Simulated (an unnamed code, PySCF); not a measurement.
Gas-phase reaction (SMILES): S (H2S) -> [SH] (HS) + H atom; the H-S bond at the site shown breaks (other sites are not compared here).

Geometries: B3LYP-D3(BJ)/def2-TZVP minima from the unnamed code. Cores are frozen in the correlated levels unless marked. Open shells are spin-unrestricted. Spin-orbit coupling is left out. No relativistic terms. Basis-set limits of correlation are two-point, X^-3; Hartree-Fock from the larger set (for Q and 5 zeta extrapolated as (X+1)exp(-9√X)). Thermal terms are rigid-rotor harmonic-oscillator values from B3LYP-D3(BJ) frequencies (PySCF) at 298.15 K and 1 atm. 1 Eh = 627.5095 kcal/mol. Atoms have translation alone.

```json
[
 {"species": "S (H2S)", "E, CCSD(T)/CBS(cc-pV(Q+d)Z,cc-pV(5+d)Z) (unnamed code) (Eh)": "-398.96796", "E, PBE/def2-TZVPD (unnamed code) (Eh)": "-399.22829", "H - E (Eh)": "0.01881"},
 {"species": "[SH] (HS)", "E, CCSD(T)/CBS(cc-pV(Q+d)Z,cc-pV(5+d)Z) (unnamed code) (Eh)": "-398.31485", "E, PBE/def2-TZVPD (unnamed code) (Eh)": "-398.57890", "H - E (Eh)": "0.00936"},
 {"species": "H atom", "E, CCSD(T)/CBS(cc-pV(Q+d)Z,cc-pV(5+d)Z) (unnamed code) (Eh)": "-0.50000", "E, PBE/def2-TZVPD (unnamed code) (Eh)": "-0.49962", "H - E (Eh)": "0.00236"}
]
```

### Question
Work out ΔE and ΔH at 298.15 K at the first level, then ΔH at the second.

### Answer

1. ΔE = [(-398.31485) + (-0.50000)] - [(-398.96796)] = 0.15311 Eh = 96.1 kcal/mol at CCSD(T)/CBS(cc-pV(Q+d)Z,cc-pV(5+d)Z).
2. The terms H - E add up to -0.00709 Eh, so ΔH = (0.15311 + (-0.00709))×627.5095 = 91.6 kcal/mol.
3. At PBE/def2-TZVPD the same steps give ΔE = 94.0 and ΔH = 89.5 kcal/mol, a shift of -2.1 from the first level.
4. Tabulated enthalpies of formation (S (H2S) -4.9 kcal/mol, G2/97 table; [SH] (HS) 34.2 kcal/mol, G2/97 table; H atom 52.1 kcal/mol, ATcT 1.112) give ΔH = 91.2, so the errors are +0.4 and -1.7 kcal/mol; the tables hold anharmonic motion, scalar relativity, spin-orbit effects, which both levels lack, and core correlation, which the frozen-core level lacks. G2/97 and CRC values are older and not checked against later work.
